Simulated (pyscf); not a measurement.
Four-centre exchange: `[OH][Ga]([Cl])[Cl]` + `[ClH]` → `[OH][Ga]([Cl])[Cl]` + `[ClH]`

Gas phase, singlet surface, charge 0. Bonds broken: Ga2–Cl3, Cl6–H7. Bonds formed: Ga2–Cl6, Cl3–H7. Single points on ωB97X-D3(BJ)/def2-SVP structures (PySCF, gas phase).

Transition state (Å):

```xyz
7

O      0.6870     0.8776     0.0829
Ga    -0.2931    -0.5061    -0.4215
Cl    -2.3387    -0.5016     0.6960
Cl    -0.5086    -1.1739    -2.4320
H      1.1116     1.3546    -0.6390
Cl     0.0318    -2.2902     1.0429
H     -1.3780    -1.6299     1.2119
```

One imaginary mode, 708i cm⁻¹; descent along it reached the two sides named, in the forms told below.

| bond | change | reactant side (Å) | saddle | product side |
|---|---|---|---|---|
| Ga2–Cl3 | breaks | 2.150 | 2.331 | 2.6 |
| Cl6–H7 | breaks | 1.293 | 1.566 | 2.6 |
| Ga2–Cl6 | forms | 2.6 | 2.331 | 2.150 |
| Cl3–H7 | forms | 2.6 | 1.569 | 1.293 |

Electronic energies relative to the separated reactants (kcal/mol):

```json
[
 {"level": "ωB97X-D3(BJ)/def2-TZVP", "barrier": "0.7", "reaction energy": "0.0", "reverse barrier": "0.7"},
 {"level": "PBE/def2-TZVP", "barrier": "-0.8", "reaction energy": "0.0", "reverse barrier": "-0.8"},
 {"level": "r²SCAN/def2-TZVP", "barrier": "-1.5", "reaction energy": "0.0", "reverse barrier": "-1.5"},
 {"level": "B3LYP-D3(BJ)/def2-TZVP", "barrier": "2.0", "reaction energy": "0.0", "reverse barrier": "2.0"},
 {"level": "PBE0-D3(BJ)/def2-TZVP", "barrier": "-0.5", "reaction energy": "0.0", "reverse barrier": "-0.5"},
 {"level": "M06-2X/def2-TZVP", "barrier": "1.2", "reaction energy": "0.0", "reverse barrier": "1.2"},
 {"level": "ωB97M-D3(BJ)/def2-TZVP", "barrier": "4.0", "reaction energy": "0.0", "reverse barrier": "4.0"},
 {"level": "HF/def2-TZVP", "barrier": "18.6", "reaction energy": "0.0", "reverse barrier": "18.6"}
]
```

With ωB97M-D3(BJ)/def2-TZVP energies and thermal terms (ideal gas, 1 atm, RRHO with modes under 100 cm⁻¹ raised to 100, one conformer, R ln 2 for rigid chiral ones), in kcal/mol:

| T (K) | ΔH‡ | ΔG‡ | ΔH | ΔG |
|---|---|---|---|---|
| 298 | 2.3 | 12.6 | 0.0 | 0.0 |
| 600 | 2.5 | 22.9 | 0.0 | 0.0 |
| 900 | 3.0 | 32.9 | 0.0 | 0.0 |
| 1200 | 3.6 | 42.8 | 0.0 | 0.0 |

On the reactant side the descent ends in an adduct with a Cl–Ga contact, 8.7 kcal/mol under the separated species and 9.4 kcal/mol under the saddle at ωB97X-D3(BJ)/def2-TZVP. On the product side the descent ends in an adduct with a Cl–Ga contact, 8.7 kcal/mol under the separated species and 9.4 kcal/mol under the saddle at ωB97X-D3(BJ)/def2-TZVP. At PBE, r²SCAN, PBE0-D3(BJ) the saddle lies under the separated reactants, which points to a path from their complex (located at ωB97X-D3(BJ) alone). At PBE, r²SCAN, PBE0-D3(BJ) the saddle lies under the separated products, which points to a path from their complex (located at ωB97X-D3(BJ) alone). What is counted as formed (Cl–Ga) is already present as a longer contact in the reactant adduct; forming that adduct is a step of its own. What is counted as broken (Cl–Ga) persists as a longer contact in the product adduct; parting that adduct is a step of its own. This is the saddle that the search found; another between the same sides may lie lower. Elements up to Kr have no core potential and no relativistic terms here.
